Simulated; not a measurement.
Input for the program: U-CCSD(T)/cc-pVTZ on BN, 2S+1 = 3, a point of a bond scan (R = 1.779 Å).

Input:
```yaml
crystal:
  periodic: [false, false, false]
  atoms:
    - {symbol: B, position_ang: [-0.00000000, -0.00000000, -0.76883392]}
    - {symbol: N, position_ang: [0.00000000, 0.00000000, 1.01046743]}
basis:
  gaussian:
    orbitals: cc-pVTZ
magnetization: {spin_polarized: true, initial_magnetization: 2}
correlation: {method: ccsd_t, electrons: outside_noble_gas}
scf: {omitted_lower_state_checks: [cluster_reference]}
```

The head of its log:

```
WARN dft: RAYON_NUM_THREADS=1 ignored (pool sized by the plan → 1); use --threads N
Functional definition: HF
these checks for a lower state are left out or cut short: cluster_reference
integrals: 0.04 GiB planned
363 factors; integrals over basis functions are off by at most 7.6e-4 eV
mean field: 0.08 GiB planned
mean field evaluation 1: about -2145.3292 eV, gradient 1.7e1 eV
mean field evaluation 2: about -2145.3311 eV, gradient 1.7e1 eV
mean field evaluation 4: about -2147.5129 eV, gradient 2.7e0 eV
mean field evaluation 8: about -2147.7735 eV, gradient 8.6e-1 eV
mean field evaluation 16: about -2148.1046 eV, gradient 2.5e-6 eV
mean field evaluation 32: about -2147.6553 eV, gradient 2.2e0 eV
mean field evaluation 64: about -2147.4108 eV, gradient 4.0e-4 eV
mean field evaluation 96: about -2146.6454 eV, gradient 2.4e-6 eV
mean field evaluation 128: about -2146.7353 eV, gradient 7.5e-1 eV
mean field evaluation 160: about -2148.7752 eV, gradient 7.2e-1 eV
mean field evaluation 192: about -2147.2633 eV, gradient 3.2e0 eV
mean field evaluation 224: about -2148.1046 eV, gradient 1.4e-3 eV
mean field -2148.87214761 eV, -78.9695948669 hartree, gradient 1.6e-6 eV, S^2 2.352940; 16 other end points of the search recorded, 0 dependent functions left out
2 core orbitals not correlated
reference -2148.87214761 eV, -78.9695948669 hartree; 5, 3 occupied and 53, 55 virtual orbitals, 363 factors
```

Predict the final total energy.

-79.2014 hartree (reference determinant -78.9696, T1 diagnostic 0.103). Its determinant has ⟨S²⟩ = 2.35, a mixture of spin states.
